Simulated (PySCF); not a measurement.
# One shape, several levels: P2H4 (diphosphine)

Aim: a comparison of 6 runs (B3LYP/aug-cc-pVDZ, BHLYP/aug-cc-pVDZ, CAM-B3LYP/aug-cc-pVDZ, M06-L/aug-cc-pVDZ, PBE/aug-cc-pVDZ, TPSS/aug-cc-pVDZ) of P2H4 (diphosphine). Input form: a Python script.

Program for the calculation: PySCF 2.14.0.

2 further runs of the same task are left out: 2 set aside as unsound or not needed. Runs told in other sessions of the task aren't counted.

**1. Starting point**

P2H4: 6 atoms, total charge 0, spin state singlet. SMILES: `PP`. One bond was lengthened or shortened from a relaxed shape.

Bond lengths: P1–P2 2.227 Å, P1–H3 1.422 Å, P1–H4 1.635 Å, P2–H5 1.422 Å, P2–H6 1.422 Å. Angles: P1–P2–H5 93.6°, P1–P2–H6 93.6°, P2–P1–H3 93.6°, P2–P1–H4 93.6°, H5–P2–H6 92.0°, H3–P1–H4 92.0°.

**2. A single-point energy at B3LYP/aug-cc-pVDZ (run 1)**

Contents of input.py:

```python
from pyscf import gto, dft

mol = gto.Mole()
mol.atom = '''
P    0.505674  -0.997187   0.069583
P   -0.224626   1.100713   0.229983
H   -0.356426  -1.469987   1.096883
H   -0.572100  -1.392900  -1.094900
H    0.643374   1.576213  -0.791017
H    0.706974   1.441213   1.248883
'''
mol.spin = 0
mol.max_memory = 1860
mol.verbose = 3
mol.basis = 'aug-cc-pvdz'
mol.build()

mf = dft.RKS(mol)
mf.xc = 'b3lyp'
mf.conv_tol = 1e-10
mf.grids.level = 5
mf.kernel()
if not mf.converged:
    mf = mf.newton().run(mf.mo_coeff, mf.mo_occ)

e_final = mf.e_tot
print('E(%s) = %.9f' % ('B3LYP', e_final))
```

Run with:

```bash
$ OMP_NUM_THREADS=1 python input.py
```

Standard output:

```text
converged SCF energy = -685.128256791911
E(B3LYP) = -685.128256792
```

Wall time 13 s (1 thread of Arm Neoverse V1, shared host); peak memory 0.44 GiB.

**3. The energy at BHLYP/aug-cc-pVDZ (run 2)**

Contents of job.py:

```python
from pyscf import gto, dft

system = gto.M(
    atom='''
P      0.955585    -1.884410     0.131493
P     -0.424482     2.080046     0.434605
H     -0.673548    -2.777873     2.072808
H     -1.081112    -2.632200    -2.069061
H      1.215801     2.978611    -1.494805
H      1.335987     2.723498     2.360047
''',
    verbose=3,
    unit='bohr',
    basis='aug-cc-pvdz',
    max_memory=1860,
)

mf = dft.RKS(system, xc='bhandhlyp')
mf.conv_tol = 1e-10
mf.grids.level = 5
mf.kernel()
if not mf.converged:
    mf = mf.newton().run(mf.mo_coeff, mf.mo_occ)

e_final = mf.e_tot
print('E = %.10f Eh' % e_final)
```

Run with:

```bash
$ OMP_NUM_THREADS=1 python job.py
```

Standard output:

```text
converged SCF energy = -685.076847609453
E = -685.0768476095 Eh
```

It took 12 s on 1 thread of Arm Neoverse V1, shared host; peak memory 0.44 GiB.

Runs 3 to 5 aren't shown in full; the table further down has their settings and results.

**4. The energy at TPSS/aug-cc-pVDZ (run 6)**

Contents of job.py:

```python
from pyscf import gto, dft

mol = gto.Mole()
mol.atom = '''
P    0.505674  -0.997187   0.069583
P   -0.224626   1.100713   0.229983
H   -0.356426  -1.469987   1.096883
H   -0.572100  -1.392900  -1.094900
H    0.643374   1.576213  -0.791017
H    0.706974   1.441213   1.248883
'''
mol.verbose = 3
mol.charge = 0
mol.basis = 'aug-cc-pvdz'
mol.max_memory = 1860
mol.build()

myscf = dft.RKS(mol)
myscf.xc = 'tpss'
myscf.conv_tol = 1e-10
myscf.grids.level = 5
myscf.kernel()
if not myscf.converged:
    myscf = myscf.newton().run(myscf.mo_coeff, myscf.mo_occ)

etot = myscf.e_tot
print(f'total energy: {etot:.8f} hartree')
```

Run with:

```bash
$ OMP_NUM_THREADS=1 python job.py
```

Standard output:

```text
converged SCF energy = -685.141994366664
total energy: -685.14199437 hartree
```

Run time: 26 s. Hardware: 1 thread of Arm Neoverse V1, shared host; peak memory 0.47 GiB.

**5. The series**

```csv
run,level,energy (Eh),dipole moment (D),HOMO energy (eV),LUMO energy (eV),wall time
1,B3LYP/aug-cc-pVDZ,-685.128257,0.25,-6.75,-0.86,13 s
2,BHLYP/aug-cc-pVDZ,-685.076848,0.26,-7.87,-0.10,12 s
3,CAM-B3LYP/aug-cc-pVDZ,-685.091781,0.25,-8.16,0.02,20 s
4,M06-L/aug-cc-pVDZ,-685.088799,0.22,-6.06,-0.85,28 s
5,PBE/aug-cc-pVDZ,-684.763134,0.23,-5.89,-1.33,13 s
6,TPSS/aug-cc-pVDZ,-685.141994,0.25,-6.01,-1.14,26 s
```

**6. Results**

| quantity | value |
| --- | --- |
| run 6: total energy | -685.14199 Eh |
| run 6: dipole moment | 0.25 D |
| run 6: HOMO energy | -6.01 eV |
| run 6: LUMO energy | -1.14 eV |
| run 6: HOMO–LUMO gap | 4.87 eV |

The dipole moment (its size) runs from 0.22 D (M06-L/aug-cc-pVDZ) to 0.26 D (BHLYP/aug-cc-pVDZ). The HOMO–LUMO gap runs from 4.56 eV (PBE/aug-cc-pVDZ) to 8.18 eV (CAM-B3LYP/aug-cc-pVDZ). Totals of different functionals can't be ranked against each other. All runs together took 1.9 min, the longest 28 s.
